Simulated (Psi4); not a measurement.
# M06-2X/cc-pVDZ run of C2H2F4 (SMILES FCC(F)(F)F)

What is the vertical singlet–triplet gap of C2H2F4 at M06-2X/cc-pVDZ? 

Program for the calculation: Psi4 1.11.

2 further runs of the same task are left out: 2 set aside as unsound or not needed.

## 1. Starting point

The species is C2H2F4 (8 atoms), meant as a singlet with charge 0. As SMILES, `FCC(F)(F)F`. Geometry: relaxed at PBE0-D4/def2-TZVP.

Bond lengths: F1–C2 1.364 Å, C2–C3 1.514 Å, C3–F4 1.332 Å, C3–F5 1.339 Å, C3–F6 1.332 Å, C2–H7 1.092 Å, C2–H8 1.092 Å. Some angles: F1–C2–C3 109.8°, C2–C3–F4 111.9°, C2–C3–F5 108.9°, C2–C3–F6 111.9°, F4–C3–F5 108.1°, F4–C3–F6 107.9°, F5–C3–F6 108.1°, F1–C2–H7 109.7°, F1–C2–H8 109.7°, C3–C2–H7 108.6°.

## 2. The energy at M06-2X/cc-pVDZ

job.json

```json
{
 "schema_name": "qcschema_input",
 "schema_version": 1,
 "molecule": {
  "schema_name": "qcschema_molecule",
  "schema_version": 2,
  "symbols": ["F", "C", "C", "F", "F", "F", "H", "H"],
  "geometry": [-0.42443249, -2.84687241, 1.72947735, -0.39911016, -1.39423993, -0.40005502, 0.39911016, 1.27424233, 0.25605789, 2.71062315, 1.34416219, 1.25175458, 0.41025954, 2.66791534, -1.85590003, -1.18032294, 2.35006341, 1.89520633, 0.94864251, -2.17053943, -1.75763427, -2.29091498, -1.33244589, -1.22435356],
  "molecular_charge": 0,
  "molecular_multiplicity": 1,
  "fix_symmetry": "c1"
 },
 "driver": "energy",
 "model": {
  "method": "m06-2x",
  "basis": "cc-pVDZ"
 },
 "keywords": {
  "puream": true,
  "e_convergence": 1e-09,
  "d_convergence": 1e-08,
  "scf_type": "pk",
  "dft_radial_points": 99,
  "dft_spherical_points": 590,
  "scf_properties": ["LOWDIN_CHARGES", "WIBERG_LOWDIN_INDICES", "DIPOLE"]
 }
}
```

Started as:

```bash
$ psi4 --qcschema job.json -n 1 --memory 1600MB
```

stdout:

```text
[...]
  Running in c1 symmetry.
[...]
  Nuclear repulsion =  273.039961114004711
[...]
  Multiplicity = 1
[...]
  Nalpha       = 25
  Nbeta        = 25
[...]
    Number of basis functions: 94
[...]
   @RKS iter   1:  -476.56687395176846   -2.96257e-01   5.12114e-03 ADIIS/DIIS
[...]
   @RKS iter  12:  -476.65381421696378   -1.36424e-12   1.73092e-09 DIIS
[...]
    Orbital Energies [Eh]
    ---------------------
    Doubly Occupied:
       1A    -25.297154     2A    -25.293950     3A    -25.293922
       4A    -25.265196     5A    -10.800577     6A    -10.655246
       7A     -1.474125     8A     -1.380951     9A     -1.378318
      10A     -1.366641    11A     -0.894648    12A     -0.780861
      13A     -0.698134    14A     -0.697893    15A     -0.673702
      16A     -0.604623    17A     -0.600851    18A     -0.567546
      19A     -0.565948    20A     -0.538899    21A     -0.526722
      22A     -0.526576    23A     -0.509223    24A     -0.449552
      25A     -0.435828
[...]
  @RKS Final Energy:  -476.65381421696378
   => Energetics <=
    Nuclear Repulsion Energy =            273.0399611140047114
    One-Electron Energy =               -1203.5939757332425870
    Two-Electron Energy =                 479.5351394955209798
    DFT Exchange-Correlation Energy =     -25.6349390932468104
    Empirical Dispersion Energy =           0.0000000000000000
    VV10 Nonlocal Energy =                  0.0000000000000000
    Total Energy =                       -476.6538142169637808
[...]
 Multipole Moments:
 ------------------------------------------------------------------------------------
     Multipole            Electronic (a.u.)      Nuclear  (a.u.)        Total (a.u.)
 ------------------------------------------------------------------------------------
 L = 1.  Multiply by 2.5417464519 to convert [e a0] to [Debye]
 Dipole X            :          0.9560022           -1.1523862           -0.1963840
 Dipole Y            :          2.5456383           -2.8838426           -0.3382043
 Dipole Z            :          1.8077278           -2.4686435           -0.6609157
 Magnitude           :                                                    0.7679572
[...]
```

The result, in JSON:

```text
{
 "driver": "energy",
 "model": {
  "method": "m06-2x",
  "basis": "cc-pVDZ"
 },
 "success": true,
 "return_result": -476.6538142169638,
 "properties": {
  "calcinfo_nbasis": 94,
  "calcinfo_nmo": 94,
  "calcinfo_nalpha": 25,
  "calcinfo_nbeta": 25,
  "calcinfo_natom": 8,
  "nuclear_repulsion_energy": 273.0399611140047,
  "return_energy": -476.6538142169638,
  "scf_one_electron_energy": -1203.5939757332426,
  "scf_two_electron_energy": 479.535139495521,
  "scf_xc_energy": -25.63493909324681,
  "scf_dipole_moment": [-0.19638401078328283, -0.338204260936636, -0.66091565764604],
  "scf_total_energy": -476.6538142169638,
  "scf_iterations": 12
 }
}
```

Run time: 37 s. Hardware: 1 thread of Intel Xeon Platinum 8488C (Sapphire Rapids), shared host; peak memory 0.89 GiB.

## 3. The triplet at the same level

c2h2f4.inp

```
memory 1600 MB

molecule m {
  0 3
  F     -0.224600    -1.506500     0.915200
  C     -0.211200    -0.737800    -0.211700
  C      0.211200     0.674300     0.135500
  F      1.434400     0.711300     0.662400
  F      0.217100     1.411800    -0.982100
  F     -0.624600     1.243600     1.002900
  H      0.502000    -1.148600    -0.930100
  H     -1.212300    -0.705100    -0.647900
  units angstrom
  symmetry c1
}

set {
  basis cc-pVDZ
  reference uks
  puream true
  e_convergence 1e-09
  d_convergence 1e-08
  scf_type pk
  dft_radial_points 99
  dft_spherical_points 590
  maxiter 200
}

result, w = energy("m06-2x", return_wfn=True)
oeprop(w, "DIPOLE", "QUADRUPOLE", "MULLIKEN_CHARGES")
print_variables()
```

Started as:

```bash
$ psi4 c2h2f4.inp c2h2f4.out -n 1
```

c2h2f4.out, shortened:

```text
[...]
  Running in c1 symmetry.
[...]
  Nuclear repulsion =  273.039960987056929
[...]
  Multiplicity = 3
[...]
  Nalpha       = 26
  Nbeta        = 24
[...]
    Number of basis functions: 94
[...]
   @UKS iter   1:  -476.18214422271927    8.84727e-02   5.10324e-03 DIIS/ADIIS
[...]
   @UKS iter  20:  -476.28566882593788   -6.42331e-12   9.59554e-09 DIIS
[...]
   @S^2 Observed:                2.006295649E+00
[...]
  @UKS Final Energy:  -476.28566882593788
   => Energetics <=
    Nuclear Repulsion Energy =            273.0399609870569293
    One-Electron Energy =               -1202.6424653054079954
    Two-Electron Energy =                 478.9244348514729950
    DFT Exchange-Correlation Energy =     -25.6075993590597903
    Empirical Dispersion Energy =           0.0000000000000000
    VV10 Nonlocal Energy =                  0.0000000000000000
    Total Energy =                       -476.2856688259378757
[...]
 Multipole Moments:
 ------------------------------------------------------------------------------------
     Multipole            Electronic (a.u.)      Nuclear  (a.u.)        Total (a.u.)
 ------------------------------------------------------------------------------------
 L = 1.  Multiply by 2.5417464519 to convert [e a0] to [Debye]
 Dipole X            :          1.0177331           -1.1523862           -0.1346531
 Dipole Y            :          2.6239521           -2.8838426           -0.2598905
 Dipole Z            :          2.0600444           -2.4686435           -0.4085990
 Magnitude           :                                                    0.5026208
 L = 2.  Multiply by 1.3450342976 to convert [e a0^2] to [Debye ang]
 Quadrupole XX       :       -110.5598441           86.8608909          -23.6989532
 Quadrupole XY       :        -29.1485464           29.2572382            0.1086918
[...]
  Mulliken Charges: (a.u.)
   Center  Symbol    Alpha    Beta     Spin     Total
       1     F     4.73871  4.22971  0.50900  0.03158
       2     C     3.45830  2.67537  0.78294 -0.13367
       3     C     2.98023  2.60867  0.37156  0.41111
       4     F     4.60082  4.54012  0.06071 -0.14094
       5     F     4.62265  4.52803  0.09461 -0.15068
       6     F     4.60080  4.54010  0.06070 -0.14090
       7     H     0.49918  0.43907  0.06011  0.06175
       8     H     0.49931  0.43893  0.06038  0.06176
   Total alpha = 26.00000, Total beta = 24.00000, Total charge =  0.00000
[...]
```

It took 79 s on 1 thread of Intel Xeon Platinum 8488C (Sapphire Rapids), shared host; peak memory 0.89 GiB.

## 4. Results

Level: M06-2X/cc-pVDZ.

| quantity | value |
| --- | --- |
| singlet: total energy | -476.65381 Eh |
| singlet: dipole moment | 1.95 D |
| singlet: HOMO energy | -11.86 eV |
| singlet: LUMO energy | 2.81 eV |
| singlet: HOMO–LUMO gap | 14.67 eV |
| triplet: total energy | -476.28567 Eh |
| triplet: dipole moment | 1.28 D |
| triplet: HOMO energy (highest over α and β) | -1.91 eV |
| triplet: ⟨S²⟩ | 2.006 |
| vertical energy of the triplet above the singlet | 10.018 eV |

**Reading.** At this shape the triplet lies 10.02 eV (967 kJ/mol) above the singlet. Mulliken charges (triplet) run from -0.15 on F5 to +0.41 on C3; they depend strongly on the basis.
